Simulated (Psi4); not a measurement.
# C4H2N2 (fumaronitrile): TPSS/6-31G(d) (spherical functions)

Aim: the energy change on altering one bond length of C4H2N2 (fumaronitrile) at TPSS/6-31G* (spherical functions), from 2 runs. 

The calculation is run with Psi4 1.11.

## 1. Starting point

The species is C4H2N2 (8 atoms), meant as a singlet with charge 0. As SMILES, `N#C/C=C/C#N`. The shape is that of a PBE0-D4/def2-TZVP optimisation.

Bond lengths: N1–C2 1.152 Å, C2–C3 1.418 Å, C3–C4 1.337 Å, C4–C5 1.418 Å, C5–N6 1.152 Å, C3–H7 1.085 Å, C4–H8 1.085 Å. Angles: N1–C2–C3 178.8°, C2–C3–C4 122.0°, C3–C4–C5 121.9°, C4–C5–N6 178.8°, C2–C3–H7 116.9°, C4–C3–H7 121.2°, C3–C4–H8 121.2°, C5–C4–H8 116.9°.

## 2. A single-point energy at TPSS/6-31G(d) (spherical functions)

job.inp

```
memory 2200 mb

molecule mol {
  0 1
  N      1.244320    -2.464580     1.128590
  C      0.953880    -1.434180     0.703710
  C      0.623540    -0.156980     0.183070
  C     -0.623580     0.156950    -0.183090
  C     -0.953900     1.434180    -0.703690
  N     -1.244220     2.464600    -1.128590
  H      1.432450     0.559890     0.094000
  H     -1.432500    -0.559890    -0.093990
  symmetry c1
  no_reorient
  no_com
}

set globals {
  puream               true
  e_convergence        1e-09
  d_convergence        1e-08
  scf_type             pk
  dft_radial_points    99
  dft_spherical_points 590
}

e_tot, wfn = energy('tpss/6-31G*', return_wfn=True)
oeprop(wfn, 'MULLIKEN_CHARGES', 'LOWDIN_CHARGES', 'QUADRUPOLE', title='TPSS')
```

Run with:

```sh
psi4 -i job.inp -o job.out -n 1
```

job.out:

```text
[...]
  Running in c1 symmetry.
[...]
  Nuclear repulsion =  163.069810007038711
[...]
  Multiplicity = 1
[...]
  Nalpha       = 20
  Nbeta        = 20
[...]
    Number of basis functions: 88
[...]
   @RKS iter   1:  -262.80170535137989   -4.01700e-01   8.74792e-03 ADIIS/DIIS
[...]
   @RKS iter  13:  -263.10972358723188   -4.88853e-12   1.51138e-09 DIIS
[...]
    Orbital Energies [Eh]
    ---------------------
    Doubly Occupied:
       1A    -14.146364     2A    -14.146360     3A    -10.087256
       4A    -10.086674     5A    -10.059948     6A    -10.059926
       7A     -0.874894     8A     -0.868722     9A     -0.802955
      10A     -0.674133    11A     -0.539236    12A     -0.512120
      13A     -0.434927    14A     -0.385608    15A     -0.346068
      16A     -0.341180    17A     -0.335488    18A     -0.327930
      19A     -0.321809    20A     -0.277069
[...]
  @RKS Final Energy:  -263.10972358723188
   => Energetics <=
    Nuclear Repulsion Energy =            163.0698100070387113
    One-Electron Energy =                -676.2564437951342597
    Two-Electron Energy =                 286.2837180299275133
    DFT Exchange-Correlation Energy =     -36.2068078290638127
    Empirical Dispersion Energy =           0.0000000000000000
    VV10 Nonlocal Energy =                  0.0000000000000000
    Total Energy =                       -263.1097235872318834
[...]
 Multipole Moments:
 ------------------------------------------------------------------------------------
     Multipole            Electronic (a.u.)      Nuclear  (a.u.)        Total (a.u.)
 ------------------------------------------------------------------------------------
 L = 1.  Multiply by 2.5417464519 to convert [e a0] to [Debye]
 Dipole X            :         -0.0006186            0.0005480           -0.0000706
 Dipole Y            :          0.0000574           -0.0000756           -0.0000182
 Dipole Z            :         -0.0000048            0.0000189            0.0000141
 Magnitude           :                                                    0.0000743
 L = 2.  Multiply by 1.3450342976 to convert [e a0^2] to [Debye ang]
 Quadrupole XX       :       -171.8284495          147.7123737          -24.1160758
 Quadrupole XY       :        216.6270782         -210.4060091            6.2210691
[...]
  Mulliken Charges: (a.u.)
   Center  Symbol    Alpha    Beta     Spin     Total
       1     N     3.66767  3.66767  0.00000 -0.33534
       2     C     2.88393  2.88393  0.00000  0.23214
       3     C     3.06287  3.06287  0.00000 -0.12574
       4     C     3.06287  3.06287  0.00000 -0.12574
       5     C     2.88393  2.88393  0.00000  0.23214
       6     N     3.66767  3.66767  0.00000 -0.33534
       7     H     0.38553  0.38553  0.00000  0.22895
       8     H     0.38553  0.38553  0.00000  0.22894
   Total alpha = 20.00000, Total beta = 20.00000, Total charge =  0.00000
[...]
```

It took 26 s on 1 thread of AMD EPYC 9R45 (Zen 5), shared host; peak memory 1.5 GiB.

## 3. The distorted shape at the same level

c4h2n2.json

```json
{
  "schema_name": "qcschema_input",
  "schema_version": 1,
  "molecule": {
    "schema_name": "qcschema_molecule",
    "schema_version": 2,
    "symbols": ["N", "C", "C", "C", "C", "N", "H", "H"],
    "geometry": [2.43369702, -4.94938925, 2.25313747, 1.88484496, -3.00221545, 1.45023063, 1.26059283, -0.58865725, 0.46636362, -1.09612241, 0.00458448, -0.2255785, -1.72033674, 2.41819937, -1.20936992, -2.35123504, 4.65741901, -2.13272601, 2.78921119, 0.76603072, 0.29804571, -2.62475967, -1.3500468, -0.0572039],
    "molecular_charge": 0,
    "molecular_multiplicity": 1,
    "fix_symmetry": "c1"
  },
  "driver": "energy",
  "model": {
    "method": "tpss",
    "basis": "6-31G*"
  },
  "keywords": {
    "puream": true,
    "e_convergence": 1e-09,
    "d_convergence": 1e-08,
    "scf_type": "pk",
    "dft_radial_points": 99,
    "dft_spherical_points": 590
  }
}
```

Run with:

```sh
psi4 --qcschema c4h2n2.json -n 1 --memory 2200MB
```

stdout:

```text
[...]
  Running in c1 symmetry.
[...]
  Nuclear repulsion =  159.347393205736580
[...]
  Multiplicity = 1
[...]
  Nalpha       = 20
  Nbeta        = 20
[...]
    Number of basis functions: 88
[...]
   @RKS iter   1:  -262.80934350345098   -6.14855e-01   8.12473e-03 DIIS/ADIIS
[...]
   @RKS iter  14:  -263.07697459869996    5.68434e-13   7.85072e-09 DIIS
[...]
    Orbital Energies [Eh]
    ---------------------
    Doubly Occupied:
       1A    -14.182735     2A    -14.148359     3A    -10.094107
       4A    -10.089724     5A    -10.089139     6A    -10.061807
       7A     -0.874223     8A     -0.829262     9A     -0.790072
      10A     -0.676728    11A     -0.542165    12A     -0.517776
      13A     -0.437890    14A     -0.382699    15A     -0.352319
      16A     -0.338730    17A     -0.332847    18A     -0.326901
      19A     -0.294648    20A     -0.267828
[...]
  @RKS Final Energy:  -263.07697459869996
   => Energetics <=
    Nuclear Repulsion Energy =            159.3473932057365801
    One-Electron Energy =                -668.8454456896092779
    Two-Electron Energy =                 282.4733907003273998
    DFT Exchange-Correlation Energy =     -36.0523128151546359
    Empirical Dispersion Energy =           0.0000000000000000
    VV10 Nonlocal Energy =                  0.0000000000000000
    Total Energy =                       -263.0769745986999624
[...]
 Multipole Moments:
 ------------------------------------------------------------------------------------
     Multipole            Electronic (a.u.)      Nuclear  (a.u.)        Total (a.u.)
 ------------------------------------------------------------------------------------
 L = 1.  Multiply by 2.5417464519 to convert [e a0] to [Debye]
 Dipole X            :          0.0099690            0.0146693            0.0246383
 Dipole Y            :          0.0117298           -0.0522843           -0.0405545
 Dipole Z            :         -0.0021277            0.0215697            0.0194420
 Magnitude           :                                                    0.0512806
[...]
```

The result, in JSON:

```text
{
 "driver": "energy",
 "model": {
  "method": "tpss",
  "basis": "6-31G*"
 },
 "success": true,
 "return_result": -263.07697459869996,
 "properties": {
  "calcinfo_nbasis": 88,
  "calcinfo_nmo": 88,
  "calcinfo_nalpha": 20,
  "calcinfo_nbeta": 20,
  "calcinfo_natom": 8,
  "nuclear_repulsion_energy": 159.34739320573658,
  "return_energy": -263.07697459869996,
  "scf_one_electron_energy": -668.8454456896093,
  "scf_two_electron_energy": 282.4733907003274,
  "scf_xc_energy": -36.052312815154636,
  "scf_dipole_moment": [0.024638287012678894, -0.04055447865264106, 0.01944195164205889],
  "scf_total_energy": -263.07697459869996,
  "scf_iterations": 14
 }
}
```

It took 26 s on 1 thread of AMD EPYC 9R45 (Zen 5), shared host; peak memory 1.4 GiB.

## 4. Results

At TPSS/6-31G* (spherical functions):

| quantity | value |
| --- | --- |
| first shape: total energy | -263.10972 Eh |
| first shape: dipole moment | 0.00 D |
| first shape: HOMO energy | -7.54 eV |
| first shape: LUMO energy | -3.57 eV |
| first shape: HOMO–LUMO gap | 3.97 eV |
| distorted shape: total energy | -263.07697 Eh |
| distorted shape: dipole moment | 0.13 D |
| distorted shape: HOMO energy | -7.29 eV |
| distorted shape: LUMO energy | -3.90 eV |
| distorted shape: HOMO–LUMO gap | 3.39 eV |
| energy change with the C5–N6 bond stretched from 1.152 to 1.325 Å | 0.891 eV |

With the C5–N6 bond stretched from 1.152 to 1.325 Å the energy rises by 0.89 eV (20.6 kcal/mol). The first shape isn't relaxed at this level, so the change isn't measured from a minimum.
